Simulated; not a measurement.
Species: CH$_{3}$N, net charge 0, singlet state. 
Geometry from a B3LYP-D3(BJ)/def2-TZVP optimisation:
```xyz
5

C     -0.5561     0.1803     0.0310
N      0.6007    -0.3213    -0.0448
H     -1.4210    -0.4825    -0.0049
H     -0.7700     1.2493     0.1322
H      1.3223     0.4006     0.0002
```

Basis-set convergence of Hartree-Fock and MP2 correlation energies (hartree) with the program. Valence correlation only, unless marked. No spin-orbit coupling. No relativistic terms.

```tsv
basis	functions	E(HF)	E(corr, MP2)
def2-SVP	43	-93.95956	-0.30112
def2-TZVPP	104	-94.07159	-0.36976
def2-QZVPP	204	-94.07617	-0.39450
```

Extrapolating the two largest sets (X = 3 and 4) as X^-3: E(corr) = (64·(-0.39450) - 27·(-0.36976))/37 = -0.4126 Eh, an estimate of the basis-set limit. The largest set recovers 95.6 % of it, the smallest 73.0 %.
